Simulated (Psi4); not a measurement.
**B3LYP/6-31G(d) (Cartesian functions) run of C3H8O2 (dimethoxymethane)**

What is the energy change on altering one bond length of C3H8O2 (dimethoxymethane) at B3LYP/6-31G* (Cartesian functions)? 

The calculation is run with Psi4 1.11.

2 further runs of the same task are left out: 2 that didn't finish.

## 1. The molecule

The species is C3H8O2 (13 atoms), meant as a singlet with charge 0. SMILES: `COCOC`. The shape is that of a PBE0-D4/def2-TZVP optimisation. This is one conformer, not always the lowest.

Bond lengths: C1–O2 1.409 Å, O2–C3 1.392 Å, C3–O4 1.392 Å, O4–C5 1.409 Å, C1–H6 1.090 Å, C1–H7 1.098 Å, C1–H8 1.095 Å, C3–H9 1.098 Å, C3–H10 1.098 Å, C5–H11 1.090 Å, C5–H12 1.098 Å, C5–H13 1.095 Å. Some angles: C1–O2–C3 113.2°, O2–C3–O4 113.9°, C3–O4–C5 113.2°, O2–C1–H6 107.2°, O2–C1–H7 110.9°, O2–C1–H8 111.8°, O2–C3–H9 110.9°, O2–C3–H10 105.4°, O4–C3–H9 105.4°, O4–C3–H10 110.9°.

## 2. Energy and forces at B3LYP/6-31G(d) (Cartesian functions)

The input, input.json:

```json
{
  "schema_name": "qcschema_input",
  "schema_version": 1,
  "molecule": {
    "schema_name": "qcschema_molecule",
    "schema_version": 2,
    "symbols": ["C", "O", "C", "O", "C", "H", "H", "H", "H", "H", "H", "H", "H"],
    "geometry": [-1.93583544, -1.49156083, 2.55075232, 0.49548619, -0.48244708, 2.15372086, 1.53332378, -1.16180362, -0.16516206, 0.2912068, -0.11772994, -2.23479011, 0.56011482, 2.52599691, -2.39541684, -2.53147712, -0.91727306, 4.43632105, -1.90389907, -3.56440142, 2.45324245, -3.2947375, -0.78688196, 1.15972492, 1.43959336, -3.21518003, -0.44314078, 3.50770963, -0.53025715, -0.0931635, -0.40477934, 3.13184311, -4.11053227, 2.56114582, 3.06211221, -2.51938287, -0.27892358, 3.48200936, -0.76439422],
    "molecular_charge": 0,
    "molecular_multiplicity": 1,
    "fix_symmetry": "c1"
  },
  "driver": "gradient",
  "model": {
    "method": "b3lyp",
    "basis": "6-31G*"
  },
  "keywords": {
    "puream": false,
    "e_convergence": 1e-09,
    "d_convergence": 1e-08,
    "scf_type": "pk",
    "dft_radial_points": 99,
    "dft_spherical_points": 590,
    "scf_properties": ["WIBERG_LOWDIN_INDICES", "MULLIKEN_CHARGES", "LOWDIN_CHARGES"]
  }
}
```

Run with:

```console
$ psi4 --qcschema input.json -n 1 --memory 1600MB
```

stdout, cut to the lines that bear on the results:

```text
[...]
  Running in c1 symmetry.
[...]
  Nuclear repulsion =  199.378639071445548
[...]
  Multiplicity = 1
[...]
  Nalpha       = 21
  Nbeta        = 21
[...]
    Number of basis functions: 91
[...]
   @RKS iter   1:  -269.29688158953957   -3.88608e-01   8.02835e-03 DIIS/ADIIS
[...]
   @RKS iter  12:  -269.55178580109231    1.13687e-13   6.84855e-10 DIIS
[...]
    Orbital Energies [Eh]
    ---------------------
    Doubly Occupied:
       1A    -19.150572     2A    -19.150556     3A    -10.272279
       4A    -10.223442     5A    -10.223431     6A     -1.071095
       7A     -1.009790     8A     -0.731830     9A     -0.688969
      10A     -0.609023    11A     -0.506853    12A     -0.500065
      13A     -0.498163    14A     -0.437149    15A     -0.427764
      16A     -0.413336    17A     -0.376639    18A     -0.354353
      19A     -0.301054    20A     -0.271622    21A     -0.266799
[...]
  @RKS Final Energy:  -269.55178580109231
   => Energetics <=
    Nuclear Repulsion Energy =            199.3786390714455479
    One-Electron Energy =                -761.6886416127561006
    Two-Electron Energy =                 322.2718592114291596
    DFT Exchange-Correlation Energy =     -29.5136424712109822
    Empirical Dispersion Energy =           0.0000000000000000
    VV10 Nonlocal Energy =                  0.0000000000000000
    Total Energy =                       -269.5517858010923078
[...]
 Multipole Moments:
 ------------------------------------------------------------------------------------
     Multipole            Electronic (a.u.)      Nuclear  (a.u.)        Total (a.u.)
 ------------------------------------------------------------------------------------
 L = 1.  Multiply by 2.5417464519 to convert [e a0] to [Debye]
 Dipole X            :          1.0703660           -1.1557573           -0.0853914
 Dipole Y            :         -0.8088980            0.8734651            0.0645672
 Dipole Z            :         -0.1169639            0.1263321            0.0093682
 Magnitude           :                                                    0.1074633
[...]
  Mulliken Charges: (a.u.)
   Center  Symbol    Alpha    Beta     Spin     Total
       1     C     3.10429  3.10429  0.00000 -0.20858
       2     O     4.22409  4.22409  0.00000 -0.44819
       3     C     2.91135  2.91135  0.00000  0.17730
       4     O     4.22411  4.22411  0.00000 -0.44823
       5     C     3.10428  3.10428  0.00000 -0.20857
       6     H     0.42115  0.42115  0.00000  0.15769
       7     H     0.43445  0.43445  0.00000  0.13110
       8     H     0.42419  0.42419  0.00000  0.15161
       9     H     0.43614  0.43614  0.00000  0.12773
      10     H     0.43613  0.43613  0.00000  0.12774
      11     H     0.42115  0.42115  0.00000  0.15770
[...]
  -Total Gradient:
     Atom            X                  Y                   Z
    ------   -----------------  -----------------  -----------------
       1        0.005083691465     0.001571398874    -0.000890040460
       2       -0.004076273322    -0.004574439891    -0.006943216087
       3       -0.005061436157     0.003853552272     0.000589016397
       4        0.004242038031     0.004432374077     0.006926909496
       5       -0.000020094466    -0.005360561290     0.000290647717
       6        0.000558512858    -0.000584609990    -0.002051407724
       7        0.000624379960     0.002287871144    -0.000022311142
       8        0.001524415787    -0.000231133334     0.001085759550
       9       -0.000481015557     0.001662795083     0.000696033356
      10       -0.001818560941     0.000059597650    -0.000462777698
      11        0.000998161375    -0.000583118631     0.001905050622
      12       -0.002036721555    -0.001243247164     0.000176125895
[...]
```

It took 43 s on 1 thread of Intel Xeon Platinum 8259CL at 2.50GHz (Skylake/Cascade Lake), shared host; peak memory 0.93 GiB.

## 3. The distorted shape, same level

The input, job.dat:

```
memory 1.6 GB

molecule system {
  0 1
  C     -2.278119    -1.190327     1.304081
  O     -0.991519    -0.656327     1.093981
  C     -0.442319    -1.015827    -0.133119
  O     -1.099619    -0.463327    -1.228319
  C     -0.957319     0.935673    -1.313319
  H     -2.593319    -0.886427     2.301881
  H     -2.261219    -2.287227     1.252481
  H     -2.997219    -0.817427     0.567981
  H     -0.491919    -2.102427    -0.280219
  H      1.856200    -0.280600    -0.049300
  H     -1.467919     1.256273    -2.220919
  H      0.101581     1.219373    -1.378919
  H     -1.401319     1.441573    -0.450219
  symmetry c1
}

set puream false
set e_convergence 1e-09
set d_convergence 1e-08
set scf_type pk
set dft_radial_points 99
set dft_spherical_points 590

energy_value, wavefunction = gradient("b3lyp/6-31G*", return_wfn=True)
oeprop(wavefunction, "QUADRUPOLE", "MAYER_INDICES", "MULLIKEN_CHARGES", title="B3LYP")
print_variables()
```

Run with:

```console
$ psi4 -i job.dat -o job.out -n 1
```

job.out, cut to the lines that bear on the results:

```text
[...]
  Running in c1 symmetry.
[...]
  Nuclear repulsion =  195.453959079594654
[...]
  Multiplicity = 1
[...]
  Nalpha       = 21
  Nbeta        = 21
[...]
    Number of basis functions: 91
[...]
   @RKS iter   1:  -269.03783081446318   -3.89856e-01   8.65573e-03 ADIIS/DIIS
[...]
   @RKS iter  14:  -269.39122963014194   -6.82121e-13   9.56533e-10 DIIS
[...]
    Orbital Energies [Eh]
    ---------------------
    Doubly Occupied:
       1A    -19.200006     2A    -19.179038     3A    -10.331343
       4A    -10.244905     5A    -10.237538     6A     -1.099641
       7A     -1.039139     8A     -0.744850     9A     -0.707711
      10A     -0.612031    11A     -0.525871    12A     -0.523149
      13A     -0.487228    14A     -0.452429    15A     -0.445690
      16A     -0.425463    17A     -0.376887    18A     -0.361817
      19A     -0.304849    20A     -0.291410    21A     -0.229516
[...]
  @RKS Final Energy:  -269.39122963014194
   => Energetics <=
    Nuclear Repulsion Energy =            195.4539590795946538
    One-Electron Energy =                -752.9683570610900460
    Two-Electron Energy =                 317.4590191580028886
    DFT Exchange-Correlation Energy =     -29.3358508066493400
    Empirical Dispersion Energy =           0.0000000000000000
    VV10 Nonlocal Energy =                  0.0000000000000000
    Total Energy =                       -269.3912296301418792
[...]
  -Total Gradient:
     Atom            X                  Y                   Z
    ------   -----------------  -----------------  -----------------
       1        0.011376985057     0.007756803610    -0.000751746699
       2       -0.033684977607    -0.011926279303     0.015295745394
       3        0.022551663310    -0.004821473080    -0.000032746791
       4       -0.034554430496     0.011905808485    -0.019251879060
       5        0.004421481850    -0.019638000359     0.003527429888
       6       -0.000952230354    -0.000866939135    -0.001918621423
       7        0.000717438992     0.001787831939    -0.000207479470
       8        0.000821625115    -0.000750278952     0.001237163226
       9       -0.015709233295    -0.000816204662     0.000271758027
      10        0.044029198381     0.012935297597     0.002666805452
      11        0.002077085447     0.000572030029     0.001600131951
      12       -0.001174634855     0.003790041583    -0.001321573083
[...]
```

It took 49 s on 1 thread of Intel Xeon Platinum 8259CL at 2.50GHz (Skylake/Cascade Lake), shared host; peak memory 0.92 GiB.

## 4. Results

Level: B3LYP/6-31G* (Cartesian functions).

| quantity | value |
| --- | --- |
| first shape: total energy | -269.55179 Eh |
| first shape: dipole moment | 0.27 D |
| first shape: HOMO energy | -7.26 eV |
| first shape: LUMO energy | 2.64 eV |
| first shape: HOMO–LUMO gap | 9.90 eV |
| first shape: largest force on an atom | 0.476 eV/Å |
| distorted shape: total energy | -269.39123 Eh |
| distorted shape: dipole moment | 2.77 D |
| distorted shape: HOMO energy | -6.25 eV |
| distorted shape: LUMO energy | -2.59 eV |
| distorted shape: HOMO–LUMO gap | 3.65 eV |
| distorted shape: largest force on an atom | 2.364 eV/Å |
| energy change with the C3–H10 bond stretched from 1.098 to 2.415 Å | 4.369 eV |

**Reading.** One bond (distorted shape) is far stretched, which a spin-restricted single reference describes badly; a broken-symmetry solution may lie lower. With the C3–H10 bond stretched from 1.098 to 2.415 Å the energy rises by 4.37 eV (101 kcal/mol). The first shape isn't relaxed at this level, so the change isn't measured from a minimum. A restricted reference can't describe the breaking bond well at this length. The largest force (first shape) is 0.48 eV/Å: the shape isn't a stationary point for this species at this level. Mulliken charges (distorted shape) run from -0.43 on O2 to +0.30 on C3; they depend strongly on the basis.
